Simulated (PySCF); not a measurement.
# NEVPT2(10,9)/STO-3G run of [SiH5]− (SMILES [H][Si-]([H])([H])([H])[H]), part 2 of 2

PySCF 2.14.0. Earlier steps stand in the parts before.

### 3 Doublet neutral SiH5, same level

input.py reads:

```python
import numpy
from pyscf import gto, scf, mp, mcscf, mrpt

mol = gto.M(
    atom=[
    ('Si', (-0.000240, 0.000230, 0.001470)),
    ('H', (-0.019890, -0.007790, 1.639910)),
    ('H', (0.021790, 0.007860, -1.642440)),
    ('H', (1.490630, 0.011850, 0.019200)),
    ('H', (-0.757550, 1.285100, -0.002620)),
    ('H', (-0.734730, -1.297250, -0.015520)),
],
    spin=1,
    max_memory=1860,
    charge=0,
    verbose=4,
    basis='sto-3g',
)

myscf = mol.ROHF()
myscf.conv_tol = 1e-10
myscf.kernel()
if not myscf.converged:
    myscf = myscf.newton().run(myscf.mo_coeff, myscf.mo_occ)

pt = mp.MP2(scf.addons.convert_to_uhf(myscf)).run()
noons, natorbs = mcscf.addons.make_natural_orbitals(pt)
print('natural occupations', numpy.round(noons[:40], 4))
cas = mcscf.CASSCF(myscf, 9, 9)
cas.fix_spin_(ss=0.75)
cas.natorb = True
cas.kernel(natorbs)
e_pt2 = mrpt.NEVPT(cas).kernel()
etot = cas.e_tot + e_pt2
print('E(%s) = %.9f' % ('NEVPT2', etot))
```

Command:

```
OMP_NUM_THREADS=1 python input.py
```

What it wrote:

```text
PySCF version 2.14.0

[INPUT] num. atoms = 6
[INPUT] num. electrons = 19
[INPUT] charge = 0
[INPUT] spin (= nelec alpha-beta = 2S) = 1
[INPUT] symmetry False subgroup None
[INPUT] Mole.unit = angstrom
[INPUT] Symbol           X                Y                Z      unit          X                Y                Z       unit  Magmom
[INPUT]  1 Si    -0.000240000000   0.000230000000   0.001470000000 AA   -0.000453534270   0.000434637009   0.002777897403 Bohr   0.0
[INPUT]  2 H     -0.019890000000  -0.007790000000   1.639910000000 AA   -0.037586652618  -0.014720966510   3.098980768935 Bohr   0.0
[INPUT]  3 H      0.021790000000   0.007860000000  -1.642440000000 AA    0.041177132254   0.014853247339  -3.103761776031 Bohr   0.0
[INPUT]  4 H      1.490630000000   0.011850000000   0.019200000000 AA    2.816882453060   0.022393254576   0.036282741592 Bohr   0.0
[INPUT]  5 H     -0.757550000000   1.285100000000  -0.002620000000 AA   -1.431562025664   2.428487042679  -0.004951082446 Bohr   0.0
[INPUT]  6 H     -0.734730000000  -1.297250000000  -0.015520000000 AA   -1.388438475502  -2.451447215092  -0.029328549453 Bohr   0.0

nuclear repulsion = 26.1397814709677
number of shells = 10
number of NR pGTOs = 42
number of NR cGTOs = 14
basis = sto-3g
ecp = {}

******** <class 'pyscf.scf.rohf.ROHF'> ********
method = ROHF
initial guess = minao
damping factor = 0
level_shift factor = 0
DIIS = <class 'pyscf.scf.diis.CDIIS'>
diis_start_cycle = 1
diis_space = 8
diis_damp = 0
SCF conv_tol = 1e-10
SCF conv_tol_grad = None
SCF max_cycles = 50
direct_scf = True
direct_scf_tol = 1e-13
num. doubly occ = 9  num. singly occ = 1
Set gradient conv threshold to 1e-05
init E= -287.727791547083
  HOMO = -0.107584299961203  LUMO = 0.378113045695801  gap/eV = 13.21650
cycle= 1 E= -288.291020793906  delta_E= -0.563  |g|= 0.0866  |ddm|= 1.61
  HOMO = -0.0933989008470901  LUMO = 0.499666186694367  gap/eV = 16.13812
cycle= 2 E= -288.296545550952  delta_E= -0.00552  |g|= 0.0213  |ddm|= 0.147
  HOMO = -0.0908619523796352  LUMO = 0.506863795968673  gap/eV = 16.26495
cycle= 3 E= -288.296987904946  delta_E= -0.000442  |g|= 0.00271  |ddm|= 0.052
  HOMO = -0.0914164436607443  LUMO = 0.505504899561087  gap/eV = 16.24306
cycle= 4 E= -288.296999745533  delta_E= -1.18e-05  |g|= 0.000913  |ddm|= 0.00778
  HOMO = -0.0914892683568913  LUMO = 0.505380788831647  gap/eV = 16.24166
cycle= 5 E= -288.297002865582  delta_E= -3.12e-06  |g|= 0.000718  |ddm|= 0.00383
  HOMO = -0.0914591308760349  LUMO = 0.505371529535473  gap/eV = 16.24059
cycle= 6 E= -288.297007291863  delta_E= -4.43e-06  |g|= 0.000654  |ddm|= 0.00614
  HOMO = -0.0914950395684593  LUMO = 0.505325778473859  gap/eV = 16.24032
cycle= 7 E= -288.297014569282  delta_E= -7.28e-06  |g|= 0.000346  |ddm|= 0.014
  HOMO = -0.0915991916253659  LUMO = 0.505237626812108  gap/eV = 16.24076
cycle= 8 E= -288.297018320503  delta_E= -3.75e-06  |g|= 4.13e-05  |ddm|= 0.0198
  HOMO = -0.091646473399201  LUMO = 0.505235126970118  gap/eV = 16.24198
cycle= 9 E= -288.297018324823  delta_E= -4.32e-09  |g|= 1.02e-05  |ddm|= 0.000306
  HOMO = -0.0916594407856867  LUMO = 0.505234229242949  gap/eV = 16.24230
cycle= 10 E= -288.297018325192  delta_E= -3.69e-10  |g|= 3.9e-07  |ddm|= 0.000138
  HOMO = -0.0916596558128511  LUMO = 0.505234150323531  gap/eV = 16.24231
cycle= 11 E= -288.297018325192  delta_E= -2.27e-13  |g|= 2.78e-08  |ddm|= 2.98e-06
  HOMO = -0.091659697279416  LUMO = 0.505234147377987  gap/eV = 16.24231
Extra cycle  E= -288.297018325192  delta_E= -1.14e-13  |g|= 8.85e-09  |ddm|= 8.76e-08
converged SCF energy = -288.297018325192

******** <class 'pyscf.mp.ump2.UMP2'> ********
nocc = (np.int64(10), np.int64(9)), nmo = (14, 14)
E(UMP2) = -288.359690999523  E_corr = -0.0626726743313517
E(SCS-UMP2) = -288.369772523901  E_corr = -0.0727541987091038
E_corr(same-spin) = -0.0028303967175211
E_corr(oppo-spin) = -0.0598422776138306
natural occupations [2.     1.9999 1.9998 1.9998 1.9998 1.9919 1.9861 1.9861 1.9817 1.0014
 0.0169 0.0154 0.0106 0.0106]

******** <class 'pyscf.mcscf.mc1step.CASSCF'> ********
CAS (5e+4e, 9o), ncore = 5, nvir = 0
max_cycle_macro = 50
max_cycle_micro = 4
conv_tol = 1e-07
conv_tol_grad = None
orbital rotation max_stepsize = 0.02
orbital rotation threshold for CI restart = 0.01
augmented hessian ah_max_cycle = 30
augmented hessian ah_conv_tol = 1e-12
augmented hessian ah_linear dependence = 1e-14
augmented hessian ah_level shift = 1e-08
augmented hessian ah_start_tol = 2.5
augmented hessian ah_start_cycle = 3
augmented hessian ah_grad_trust_region = 3
kf_trust_region = 3
kf_interval = 4
ci_response_space = 4
ci_grad_trust_region = 3
with_dep4 0
natorb = True
canonicalization = True
sorting_mo_energy = False
ao2mo_level = 2
internal_rotation = False
******** <class 'pyscf.fci.addons.SpinPenaltyFCISolver'> ********
max. cycles = 50
conv_tol = 1e-08
davidson only = True
linear dependence = 1e-12
level shift = 0.001
max iter space = 12
nroots = 1
pspace_size = 400
spin = None
CASCI E = -288.401394855287  S^2 = 0.7500000
Set conv_tol_grad to 0.000316228
macro iter   1 ( 10 JK    4 micro), CASSCF E = -288.401510330231  dE = -1.15474945e-04  S^2 = 0.7500000
               |grad[o]|=0.0145  |grad[c]|=0.000474  |ddm|=0.000816  |maxRot[o]|=0.00959
macro iter   2 (  3 JK    1 micro), CASSCF E = -288.401523524581  dE = -1.31943499e-05  S^2 = 0.7500000
               |grad[o]|=0.00145  |grad[c]|=0.000389  |ddm|=0.000115  |maxRot[o]|=0.00505
macro iter   3 (  1 JK    1 micro), CASSCF E = -288.401523524767  dE = -1.85991667e-10  S^2 = 0.7500000
               |grad[o]|=1.44e-05  |grad[c]|=1.9e-05  |ddm|=    0  |maxRot[o]|=    0
1-step CASSCF converged in   3 macro ( 14 JK   6 micro) steps
CASSCF canonicalization
Natural occ [1.97890457 1.9642358  1.96422235 1.94325292 1.00455126 0.0513887
 0.0407685  0.02634293 0.02633297]
Natural orbital (expansion on meta-Lowdin AOs) in CAS space
               #1        #2        #3        #4        #5
0 Si 1s          0.00009   0.00000   0.00000  -0.00000   0.00018
0 Si 2s          0.00521   0.00001   0.00001  -0.00006  -0.00251
0 Si 3s          0.73459   0.00067   0.00076  -0.00313   0.02530
0 Si 2px         0.00001  -0.01423   0.01010   0.00015  -0.00000
0 Si 2py         0.00004  -0.01010  -0.01423   0.00006   0.00000
0 Si 2pz        -0.00013  -0.00023   0.00005  -0.01187   0.00007
0 Si 3px        -0.00018   0.51561  -0.36609  -0.00809   0.00011
0 Si 3py        -0.00085   0.36605   0.51566  -0.00346  -0.00007
0 Si 3pz         0.00257   0.00843  -0.00184   0.64534   0.00045
1 H 1s           0.24665   0.00065   0.00025   0.54176  -0.61411
2 H 1s           0.24074   0.00047  -0.00020  -0.53830  -0.62288
3 H 1s           0.33728   0.51883  -0.36132  -0.00330   0.28000
4 H 1s           0.33678   0.05407   0.63039  -0.00360   0.27924
5 H 1s           0.33819  -0.57242  -0.26799  -0.00317   0.27904
               #6        #7        #8        #9
0 Si 1s          0.00003  -0.00164   0.00000  -0.00000
0 Si 2s         -0.00019   0.01148  -0.00002   0.00001
0 Si 3s          0.01164  -0.67792   0.00123  -0.00045
0 Si 2px        -0.00033  -0.00000   0.00775   0.02293
0 Si 2py        -0.00014   0.00004   0.02292  -0.00776
0 Si 2pz         0.02598   0.00048   0.00022   0.00024
0 Si 3px         0.00956   0.00014  -0.24809  -0.73316
0 Si 3py         0.00412  -0.00139  -0.73322   0.24815
0 Si 3pz        -0.76316  -0.01327  -0.00706  -0.00784
1 H 1s           0.45406   0.24961  -0.00013   0.00022
2 H 1s          -0.45859   0.23221  -0.00045   0.00044
3 H 1s          -0.00800   0.37586   0.16892   0.48804
4 H 1s          -0.00832   0.37682   0.33688  -0.39075
5 H 1s          -0.00787   0.37500  -0.50812  -0.09682
<CAS-nat-orb|mo-hf>  6      6        0.99987134
<CAS-nat-orb|mo-hf>  7      7        0.59584759
<CAS-nat-orb|mo-hf>  7      8       -0.80291822
<CAS-nat-orb|mo-hf>  8      7       -0.80291829
<CAS-nat-orb|mo-hf>  8      8       -0.59584583
<CAS-nat-orb|mo-hf>  9      9        0.99957707
<CAS-nat-orb|mo-hf>  10     10      -0.99957855
<CAS-nat-orb|mo-hf>  11     14      -0.99819926
<CAS-nat-orb|mo-hf>  12     11      -0.99831296
<CAS-nat-orb|mo-hf>  13     12      -0.99866059
<CAS-nat-orb|mo-hf>  14     13      -0.99866305
CASSCF energy = -288.401523524767
CASCI E = -288.401523524767  E(CI) = -15.4670037314924  S^2 = 0.7500000

******** <class 'pyscf.mrpt.nevpt2.NEVPT'> ********
NEVPT2 (5e+4e, 9o), ncore = 5, nvir = 0
root = 0
Natural occ [1.97890457 1.9642358  1.96422235 1.94325292 1.00455126 0.0513887
 0.0407685  0.02634293 0.02633297]
Natural orbital (expansion on meta-Lowdin AOs) in CAS space
               #1        #2        #3        #4        #5
0 Si 1s          0.00009   0.00000   0.00000  -0.00000   0.00018
0 Si 2s          0.00521   0.00001   0.00001  -0.00006  -0.00251
0 Si 3s          0.73459   0.00067   0.00076  -0.00313   0.02530
0 Si 2px         0.00001  -0.01423   0.01010   0.00015  -0.00000
0 Si 2py         0.00004  -0.01010  -0.01423   0.00006   0.00000
0 Si 2pz        -0.00013  -0.00023   0.00005  -0.01187   0.00007
0 Si 3px        -0.00018   0.51561  -0.36609  -0.00809   0.00011
0 Si 3py        -0.00085   0.36605   0.51566  -0.00346  -0.00007
0 Si 3pz         0.00257   0.00843  -0.00184   0.64534   0.00045
1 H 1s           0.24665   0.00065   0.00025   0.54176  -0.61411
2 H 1s           0.24074   0.00047  -0.00020  -0.53830  -0.62288
3 H 1s           0.33728   0.51883  -0.36132  -0.00330   0.28000
4 H 1s           0.33678   0.05407   0.63039  -0.00360   0.27924
5 H 1s           0.33819  -0.57242  -0.26799  -0.00317   0.27904
               #6        #7        #8        #9
0 Si 1s          0.00003  -0.00164   0.00000  -0.00000
0 Si 2s         -0.00019   0.01148  -0.00002   0.00001
0 Si 3s          0.01164  -0.67792   0.00123  -0.00045
0 Si 2px        -0.00033  -0.00000   0.00775   0.02293
0 Si 2py        -0.00014   0.00004   0.02292  -0.00776
0 Si 2pz         0.02598   0.00048   0.00022   0.00024
0 Si 3px         0.00956   0.00014  -0.24809  -0.73316
0 Si 3py         0.00412  -0.00139  -0.73322   0.24815
0 Si 3pz        -0.76316  -0.01327  -0.00706  -0.00784
1 H 1s           0.45406   0.24961  -0.00013   0.00022
2 H 1s          -0.45859   0.23221  -0.00045   0.00044
3 H 1s          -0.00800   0.37586   0.16892   0.48804
4 H 1s          -0.00832   0.37682   0.33688  -0.39075
5 H 1s          -0.00787   0.37500  -0.50812  -0.09682
<CAS-nat-orb|mo-hf>  6      6        0.99987134
<CAS-nat-orb|mo-hf>  7      7        0.59584759
<CAS-nat-orb|mo-hf>  7      8       -0.80291822
<CAS-nat-orb|mo-hf>  8      7       -0.80291829
<CAS-nat-orb|mo-hf>  8      8       -0.59584583
<CAS-nat-orb|mo-hf>  9      9        0.99957707
<CAS-nat-orb|mo-hf>  10     10      -0.99957855
<CAS-nat-orb|mo-hf>  11     14      -0.99819926
<CAS-nat-orb|mo-hf>  12     11      -0.99831296
<CAS-nat-orb|mo-hf>  13     12      -0.99866059
<CAS-nat-orb|mo-hf>  14     13      -0.99866305
Sr    (-1)',   E = -0.00000000000000
Si    (+1)',   E = -0.00068901088406
Sijrs (0)  ,   E = 0.00000000000000
Sijr  (+1) ,   E = -0.00000000000000
Srsi  (-1) ,   E = -0.00000000000000
Srs   (-2) ,   E = 0.00000000000000
Sij   (+2) ,   E = -0.00251426480140
Sir   (0)' ,   E = -0.00000000000000
Nevpt2 Energy = -0.003203275685455
E(NEVPT2) = -288.404726800
```

It took 5.7 s on 1 thread of Arm Neoverse V2, shared host; peak memory 0.14 GiB.

### 4 Summary of results

What follows sums up all 2 parts.

At NEVPT2(10,9)/STO-3G:

| quantity | value |
| --- | --- |
| singlet [SiH5]−: total energy | -288.28225 Eh |
| singlet [SiH5]−: HOMO energy (Hartree–Fock orbitals) | 2.38 eV |
| singlet [SiH5]−: LUMO energy (Hartree–Fock orbitals) | 21.53 eV |
| singlet [SiH5]−: HOMO–LUMO gap (to an unbound level, set by the basis) | 19.15 eV |
| doublet neutral SiH5: total energy | -288.40473 Eh |
| doublet neutral SiH5: dipole moment (Hartree–Fock density) | 0.16 D |
| vertical detachment energy (to the doublet neutral) | -3.333 eV |

What this shows: The species is unbound against losing an electron at this level, by 3.33 eV (−77 kcal/mol); missing correlation or diffuse functions can give that sign where the real anion is bound. In a minimal basis such a difference can be off by several eV, whatever the method. Mulliken charges (singlet [SiH5]−) of the mean-field density run from -0.44 on H3 to +0.73 on Si1. The HOMO (singlet [SiH5]−) lies at positive energy, 2.38 eV: the electron is unbound at this level or held by a compact basis; values depend on the basis. Mulliken charges (doublet neutral SiH5) of the mean-field density run from -0.12 on H6 to +0.56 on Si1; they depend strongly on the basis.
